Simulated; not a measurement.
# C2H2F3 (charge +1): molecular dynamics, part 2 of 2

Purpose: to follow the molecule's vibrations and see whether its bonds hold. The start is relaxed first. Runs: 150 steps of 0.5 fs at constant energy, with velocities drawn for 50 K; 150 steps of 0.5 fs under a Langevin thermostat at 500 K. SMILES of the start: F[CH+]C(F)F.

RKS PBE0-D4/def2-SVP. Earlier steps stand in the parts before.

## (7) Snapshots as a file

Extended XYZ, with forces in eV/Å:

```xyz
7
time_fs=9.5 T=20 dE=0.0195
F    -1.402    1.114   -0.254   -0.148    0.080    0.158
C    -0.565    0.484    0.393    0.252   -0.017   -0.108
C     0.357   -0.474   -0.329   -0.315   -0.802    0.203
F     0.677   -1.470    0.481   -0.127    0.403   -0.428
F     1.348    0.421   -0.431    0.568    0.399    0.023
H    -0.388    0.760    1.458   -0.190   -0.003   -0.135
H     0.025   -0.803   -1.335   -0.041   -0.059    0.288
7
time_fs=19.0 T=13 dE=0.0239
F    -1.399    1.113   -0.252   -0.015    0.008   -0.175
C    -0.554    0.483    0.386   -0.251    0.313    0.352
C     0.347   -0.498   -0.314   -0.083    0.667   -0.786
F     0.673   -1.463    0.472    0.351   -0.707    0.594
F     1.355    0.433   -0.430   -0.385   -0.355   -0.027
H    -0.447    0.776    1.457    0.164   -0.173   -0.183
H    -0.021   -0.853   -1.304    0.219    0.247    0.225
7
time_fs=28.0 T=33 dE=0.0111
F    -1.399    1.113   -0.255   -0.136    0.230   -0.009
C    -0.555    0.491    0.385    0.113   -0.305    0.347
C     0.341   -0.488   -0.318    0.371   -0.226   -0.248
F     0.679   -1.475    0.479   -0.130    0.316   -0.223
F     1.350    0.433   -0.430   -0.244   -0.211    0.041
H    -0.407    0.733    1.464   -0.086    0.116   -0.225
H    -0.006   -0.827   -1.321    0.112    0.080    0.317
7
time_fs=37.5 T=30 dE=0.0130
F    -1.401    1.121   -0.257    0.195   -0.198    0.237
C    -0.557    0.486    0.389   -0.202    0.282   -0.115
C     0.357   -0.483   -0.321   -0.408   -0.677    0.077
F     0.683   -1.478    0.479   -0.066    0.374   -0.306
F     1.338    0.427   -0.429    0.581    0.347    0.031
H    -0.394    0.781    1.450   -0.078   -0.061   -0.105
H     0.018   -0.813   -1.323   -0.022   -0.067    0.182
7
time_fs=47.0 T=19 dE=0.0198
F    -1.400    1.123   -0.253   -0.328    0.137   -0.389
C    -0.565    0.489    0.384    0.437   -0.154    0.131
C     0.353   -0.507   -0.315   -0.364    0.885   -0.268
F     0.685   -1.470    0.471    0.316   -0.629    0.622
F     1.344    0.431   -0.426   -0.173   -0.202   -0.025
H    -0.421    0.808    1.435    0.103   -0.146    0.100
H     0.004   -0.862   -1.296    0.009    0.109   -0.172
7
time_fs=56.0 T=18 dE=0.0209
F    -1.405    1.127   -0.258    0.462   -0.251    0.415
C    -0.556    0.489    0.384   -0.433    0.058   -0.479
C     0.331   -0.495   -0.323    0.962   -0.214    0.626
F     0.695   -1.478    0.480   -0.392    0.510   -0.422
F     1.346    0.429   -0.424   -0.404   -0.151   -0.013
H    -0.398    0.737    1.448   -0.046    0.180    0.159
H     0.005   -0.832   -1.310   -0.148   -0.132   -0.286
7
time_fs=65.5 T=32 dE=0.0119
F    -1.399    1.126   -0.254   -0.228    0.200   -0.256
C    -0.561    0.489    0.377    0.161   -0.423    0.207
C     0.350   -0.494   -0.320   -0.243   -0.008    0.336
F     0.693   -1.472    0.477   -0.114    0.033   -0.069
F     1.335    0.422   -0.423    0.426    0.320   -0.104
H    -0.419    0.748    1.439    0.041    0.125    0.239
H    -0.005   -0.817   -1.301   -0.041   -0.246   -0.353
7
time_fs=75.0 T=22 dE=0.0183
F    -1.396    1.127   -0.255    0.131   -0.242    0.054
C    -0.565    0.477    0.391   -0.203    0.401   -0.488
C     0.352   -0.502   -0.320   -0.238    0.386    0.043
F     0.687   -1.465    0.473    0.272   -0.577    0.534
F     1.338    0.427   -0.426    0.084    0.079   -0.055
H    -0.428    0.794    1.440    0.111   -0.165    0.192
H     0.025   -0.869   -1.299   -0.157    0.118   -0.280
```

On run 1: The temperature starts at 50 K and averages 25 K in the second half, where it ranges from 13 to 37 K. About half is expected from a start at a minimum: kinetic energy passes into potential energy until both shares match. The total energy strays from its start by at most 0.02 meV/atom, 1.0 % of the mean kinetic energy, which is good for a step of 0.5 fs. The bonding pattern survives the run.

## (8) Run 2

150 steps of 0.5 fs under a Langevin thermostat at 500 K, from the relaxed start.

The input, input.yaml:

```yaml
crystal:
  periodic: [false, false, false]
  atoms:
    - { symbol: F, position_ang: [-1.409111, 1.117423, -0.25069] }
    - { symbol: C, position_ang: [-0.564366, 0.485268, 0.386146] }
    - { symbol: C, position_ang: [0.354181, -0.484595, -0.32243] }
    - { symbol: F, position_ang: [0.677793, -1.466393, 0.47753] }
    - { symbol: F, position_ang: [1.359314, 0.421627, -0.431247] }
    - { symbol: H, position_ang: [-0.42643, 0.752046, 1.454081] }
    - { symbol: H, position_ang: [0.0086, -0.825375, -1.313399] }
total_charge: 1
basis:
  gaussian: { orbitals: def2-SVP }
hamiltonian:
  xc: pbe0
  dispersion: d4
md:
  timestep: 0.5
  n_steps: 150
  ensemble: nvt_langevin
  temperature: 500.0
  initial_velocities: maxwell_boltzmann
  seed: 673008
  friction: 0.02
```

Command:

```
$ dft run input.yaml --threads 1 --pin off --max-ram 2048MiB --backend cpu --events-out ev --progress --plain --runs-dir out
```

Standard output, shortened:

```text
Warning: RAYON_NUM_THREADS=1 ignored (pool sized by the plan → 1); use --threads N
[...]
Functional definition: PBE0
[...]
863 factors; integrals over basis functions are off by at most 2.6e-4 eV
[...]
mean field -10227.83217904 eV, -375.8658999060 hartree, gradient 1.4e-5 eV, S^2 0.000000; 0 other end points of the search recorded, 0 dependent functions left out
[...]
reference -10227.83219206 eV, -375.8659003844 hartree; 20, 20 occupied and 60, 60 virtual orbitals, 863 factors
md step     0: t =     0.00 fs  T =   428.6 K  F+E_penalty+E_count = -10227.89534888 eV  E_kin = 0.387780 eV  (28 SCF iters)
[...]
md step    18: t =     9.00 fs  T =   253.3 K  F+E_penalty+E_count = -10227.71182702 eV  E_kin = 0.229229 eV  (33 SCF iters)
[...]
md step    36: t =    18.00 fs  T =   335.2 K  F+E_penalty+E_count = -10227.66343421 eV  E_kin = 0.303298 eV  (33 SCF iters)
[...]
md step    54: t =    27.00 fs  T =   470.0 K  F+E_penalty+E_count = -10227.70704911 eV  E_kin = 0.425244 eV  (29 SCF iters)
[...]
md step    72: t =    36.00 fs  T =   414.9 K  F+E_penalty+E_count = -10227.70178584 eV  E_kin = 0.375435 eV  (33 SCF iters)
md step    73: t =    36.50 fs  T =   430.8 K  F+E_penalty+E_count = -10227.70759959 eV  E_kin = 0.389833 eV  (28 SCF iters)
md step    74: t =    37.00 fs  T =   478.8 K  F+E_penalty+E_count = -10227.70984938 eV  E_kin = 0.433220 eV  (32 SCF iters)
```

## (9) The output, continued: dynamics from the start

The log, continued, shortened:

```text
md step    75: t =    37.50 fs  T =   433.9 K  F+E_penalty+E_count = -10227.70645111 eV  E_kin = 0.392642 eV  (31 SCF iters)
[...]
md step    94: t =    47.00 fs  T =   446.9 K  F+E_penalty+E_count = -10227.73429967 eV  E_kin = 0.404387 eV  (32 SCF iters)
[...]
md step   113: t =    56.50 fs  T =   318.4 K  F+E_penalty+E_count = -10227.55142044 eV  E_kin = 0.288129 eV  (34 SCF iters)
[...]
md step   132: t =    66.00 fs  T =   458.9 K  F+E_penalty+E_count = -10227.66707466 eV  E_kin = 0.415219 eV  (33 SCF iters)
[...]
md step   149: t =    74.50 fs  T =   449.6 K  F+E_penalty+E_count = -10227.72473364 eV  E_kin = 0.406850 eV  (33 SCF iters)
[...]
md step   150: t =    75.00 fs  T =   443.5 K  F+E_penalty+E_count = -10227.73067312 eV  E_kin = 0.401325 eV  (28 SCF iters)
Total energy: -10227.73068659 eV, -375.8621701274 hartree
Atom 0 at    -1.309046     0.889452    -0.658313 Å, force     0.953463    -0.490688     0.920339 eV/Å
Atom 1 at    -0.533132     0.373542     0.192501 Å, force    -2.268614     0.976626    -0.917350 eV/Å
Atom 2 at     0.606456    -0.456977    -0.335502 Å, force    -1.685555    -0.515282    -0.362698 eV/Å
Atom 3 at     0.770982    -1.509398     0.386365 Å, force     0.226316    -1.244722     0.654667 eV/Å
Atom 4 at     1.501007     0.454073    -0.069057 Å, force     1.953230     1.546726    -0.009844 eV/Å
Atom 5 at    -0.766066     0.697286     1.239458 Å, force     0.509857    -0.336053    -0.183732 eV/Å
Atom 6 at     0.468235    -0.685652    -1.407119 Å, force     0.311303     0.063393    -0.101382 eV/Å
Dipole moment:    -0.609567     0.266872     0.065357 e Å
```

It took 6.9 min on 1 thread of Arm Neoverse V1, shared host; peak memory 0.14 GiB.

## (10) The trajectory

One step in 11; energies are changes from step 0:

| time (fs) | T (K) | potential energy change (meV/atom) |
| --- | --- | --- |
| 0.0 | 429 | 0.0 |
| 5.5 | 252 | 26.1 |
| 11.0 | 289 | 25.3 |
| 16.5 | 289 | 33.9 |
| 22.0 | 447 | 27.6 |
| 27.5 | 426 | 26.2 |
| 33.0 | 430 | 27.9 |
| 38.5 | 374 | 29.9 |
| 44.0 | 367 | 35.6 |
| 49.5 | 402 | 34.1 |
| 55.0 | 278 | 54.3 |
| 60.5 | 598 | 32.7 |
| 66.0 | 459 | 32.6 |
| 71.5 | 537 | 29.5 |
| 75.0 | 444 | 23.5 |

time (fs), T (K) and a bar:
```
      0.0        429 #################
      3.5        318 ########
      6.5        211 
     10.0        269 #####
     13.0        309 ########
     16.5        289 ######
     19.5        317 ########
     23.0        486 #####################
     26.0        511 #######################
     29.5        533 #########################
     32.5        447 ##################
     36.0        415 ################
     39.0        301 #######
     42.5        413 ################
     45.5        397 ##############
     49.0        431 #################
     52.0        413 ################
     55.5        272 #####
     58.5        399 ###############
     62.0        599 ##############################
     65.0        407 ###############
     68.5        394 ##############
     71.5        537 #########################
     75.0        444 ##################
```

## (11) Positions and forces

Positions (Å) and forces (eV/Å):

```xyz
7
time_fs=9.5 T=263 dE=0.1780
F    -1.419    1.115   -0.258   -0.172    0.076   -0.185
C    -0.543    0.478    0.318    0.022    0.642    1.098
C     0.325   -0.494   -0.360    2.155   -1.362   -0.023
F     0.710   -1.439    0.498   -1.215   -0.010   -0.776
F     1.388    0.373   -0.364   -0.498    0.658   -0.661
H    -0.272    0.753    1.366   -0.348   -0.006   -0.205
H     0.066   -0.830   -1.401    0.056    0.002    0.752
7
time_fs=19.0 T=325 dE=0.2345
F    -1.418    1.084   -0.308    1.293   -0.933    0.631
C    -0.517    0.452    0.307   -0.910    1.104   -0.227
C     0.415   -0.575   -0.364   -1.260    2.201   -0.670
F     0.705   -1.453    0.485    0.370   -2.817    1.566
F     1.410    0.354   -0.323    0.259    0.564   -1.007
H    -0.289    0.816    1.359   -0.234   -0.414   -0.742
H     0.104   -0.939   -1.379    0.483    0.295    0.449
7
time_fs=28.0 T=437 dE=0.1790
F    -1.409    1.006   -0.350   -1.114    0.745   -1.327
C    -0.518    0.444    0.241    0.773   -1.504    0.555
C     0.470   -0.545   -0.391    0.025   -1.310    1.788
F     0.705   -1.527    0.520   -0.645    1.101   -1.164
F     1.465    0.344   -0.297    0.631    0.450   -0.639
H    -0.402    0.748    1.288    0.375   -0.040    0.450
H     0.304   -0.988   -1.403   -0.045    0.557    0.338
7
time_fs=37.5 T=434 dE=0.1889
F    -1.419    0.948   -0.408    0.917   -0.311   -0.353
C    -0.489    0.384    0.182   -1.003   -0.362    1.753
C     0.535   -0.565   -0.338    0.748    0.016   -2.208
F     0.721   -1.569    0.485   -0.205    0.601   -0.141
F     1.535    0.372   -0.282   -0.142   -0.097    0.534
H    -0.425    0.544    1.282   -0.017    0.461   -0.182
H     0.458   -0.850   -1.416   -0.298   -0.307    0.597
7
time_fs=47.0 T=447 dE=0.1610
F    -1.389    0.914   -0.482   -0.058   -0.038   -0.605
C    -0.526    0.356    0.183    1.080   -0.894   -0.088
C     0.630   -0.585   -0.372   -1.351    1.132    0.178
F     0.734   -1.581    0.466    0.517    0.281    0.446
F     1.578    0.392   -0.256   -0.365   -1.010    0.010
H    -0.507    0.637    1.250    0.104   -0.033    0.275
H     0.514   -0.997   -1.389    0.073    0.562   -0.216
7
time_fs=56.0 T=260 dE=0.3606
F    -1.346    0.917   -0.552    0.836   -1.096    0.225
C    -0.523    0.313    0.181   -0.436    1.689   -1.417
C     0.608   -0.551   -0.410    1.267    0.148    3.685
F     0.755   -1.584    0.497   -0.174    1.859   -2.168
F     1.597    0.427   -0.182   -1.615   -1.418   -0.329
H    -0.584    0.729    1.209    0.435   -0.836    0.325
H     0.613   -0.827   -1.464   -0.313   -0.346   -0.320
7
time_fs=65.5 T=436 dE=0.2339
F    -1.308    0.903   -0.612   -0.159    0.040    0.229
C    -0.521    0.338    0.138    0.559    0.534    1.788
C     0.590   -0.498   -0.314    1.389   -0.265   -1.940
F     0.759   -1.523    0.453   -0.104   -0.584    0.760
F     1.570    0.433   -0.122   -0.539    0.006    0.184
H    -0.412    0.512    1.246   -1.137    0.540   -0.446
H     0.558   -0.761   -1.368   -0.009   -0.271   -0.577
7
time_fs=75.0 T=444 dE=0.1647
F    -1.309    0.889   -0.658    0.954   -0.491    0.920
C    -0.533    0.373    0.193   -2.269    0.977   -0.917
C     0.607   -0.457   -0.336   -1.686   -0.515   -0.363
F     0.771   -1.509    0.386    0.226   -1.245    0.655
F     1.501    0.454   -0.069    1.953    1.547   -0.010
H    -0.766    0.697    1.240    0.510   -0.336   -0.184
H     0.468   -0.686   -1.407    0.311    0.063   -0.101
```

Reading of run 2. Against a set 500 K the second half averages 414 K with a spread of 71 K; 35 meV/atom has gone into potential energy, and a thermostat that acts over some 50 fs has not made it up in 75 fs. The bonding pattern survives the run.

## (12) What came out

The summary covers parts 1 to 2.

```
                                 quantity                                    value
                  relaxation of the start                 22 moves, 0.141 eV lower
                            run 1: length                      150 steps of 0.5 fs
  run 1: temperature, first and last step                              50 and 22 K
          run 1: temperature, second half               mean 25 K, from 13 to 37 K
     run 1: potential energy, second half   +2 meV/atom from this run's first step
run 1: largest change of the total energy                            0.02 meV/atom
            run 1: bonds formed or broken                                        0
                            run 2: length                      150 steps of 0.5 fs
  run 2: temperature, first and last step                            429 and 444 K
          run 2: temperature, second half            mean 414 K, from 260 to 599 K
     run 2: potential energy, second half  +35 meV/atom from this run's first step
            run 2: bonds formed or broken                                        0
```

**Reading.** Mean temperatures of the second halves: 25 K, 414 K. No bond formed or broke in any run. A run of 75 fs with 7 atoms shows the motion but fixes no equilibrium value. The nuclei move classically, without zero-point motion, which matters most for hydrogen.
